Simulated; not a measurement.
A first try at a relaxed scan of one distance of HNO, SMILES N=O, using the Python package of the program (0.2.0).

`relaxed_scan_hno.py`:
```python
import warnings

import dft as az
from ase import Atoms
import numpy as np

BASIS_SET = 'def2-SVP'
FUNCTIONAL = 'B3LYP'
DISPERSION = 'd3bj'


def main() -> None:
    warnings.simplefilter('ignore', az.DeckWarning)

    atoms = Atoms(['N', 'O', 'H'], positions=[
        [-0.0825, 0.4217, 0.0],
        [0.9719, -0.2213, 0.0],
        [-0.8894, -0.2003, 0.0],
    ])
    mol = az.Crystal.molecule_from_ase(atoms)

    calculation = (
        mol.calculation()
        .basis(gaussian=BASIS_SET)
        .functional(FUNCTIONAL, dispersion=DISPERSION)
    )
    symbols = [site.symbol for site in mol.cartesian_sites]
    pairs = [(0, 1), (0, 2)]
    print('held (A)   E (eV)        ', '  '.join(f'{symbols[i]}{i}-{symbols[j]}{j}' for i, j in pairs))
    for length in [1.14, 1.23, 1.33, 1.48, 1.67]:
        r = calculation.relax(constraints=[az.DistanceConstraint((0, 1), at=length)], force_tolerance=0.02, max_steps=60).report
        xyz = np.array(r['positions_ang'])
        print(f'{length:6.2f} {r["free_energy_ev"]:14.5f}  ', '  '.join(f'{np.linalg.norm(xyz[i] - xyz[j]):.3f}' for i, j in pairs))


if __name__ == '__main__':
    main()
```

```console
$ python relaxed_scan_hno.py
held (A)   E (eV)         N0-O1  N0-H2
Traceback (most recent call last):
  File "relaxed_scan_hno.py", line 37, in <module>
    main()
    ~~~~^^
  File "relaxed_scan_hno.py", line 31, in main
    r = calculation.relax(constraints=[az.DistanceConstraint((0, 1), at=length)], force_tolerance=0.02, max_steps=60).report
        ^^^^^^^^^^^^^^^^^^^^^^^^^^^^^^^^^^^^^^^^^^^^^^^^^^^^^^^^^^^^^^^^^^^^^^^^^^^^^^^^^^^^^^^^^^^^^^^^^^^^^^^^^^^^^^^^^^^^
AttributeError: 'Calculation' object has no attribute 'report'
```

What is wrong, and how is it mended?

The fault: the calculation is never run. Mended:

```diff
--- before
+++ after
@@ -30,3 +30,3 @@
     for length in [1.14, 1.23, 1.33, 1.48, 1.67]:
-        r = calculation.relax(constraints=[az.DistanceConstraint((0, 1), at=length)], force_tolerance=0.02, max_steps=60).report
+        r = calculation.relax(constraints=[az.DistanceConstraint((0, 1), at=length)], force_tolerance=0.02, max_steps=60).run().report
         xyz = np.array(r['positions_ang'])
```

With that change:

```console
$ python relaxed_scan_hno.py
held (A)   E (eV)         N0-O1  N0-H2
  1.14    -3547.41126   1.140  1.094
  1.23    -3547.51536   1.230  1.066
  1.33    -3547.01775   1.330  1.052
  1.48    -3545.77172   1.480  1.043
  1.67    -3544.02940   1.670  1.041
```

Notes:
- Total energies depend on the basis set; only differences at equal settings carry meaning.
- The energies are electronic: no zero-point or thermal terms, and the basis set is short of its limit.
- b3lyp holds the VWN-RPA fit, as in Gaussian; the form of ORCA and Turbomole is b3lyp5.
- The script silences the warnings on its input, which a real study should read.
- Finished in 10 s on 1 thread of Arm Neoverse V2, with other jobs on the host, peak memory 0.17 GiB.
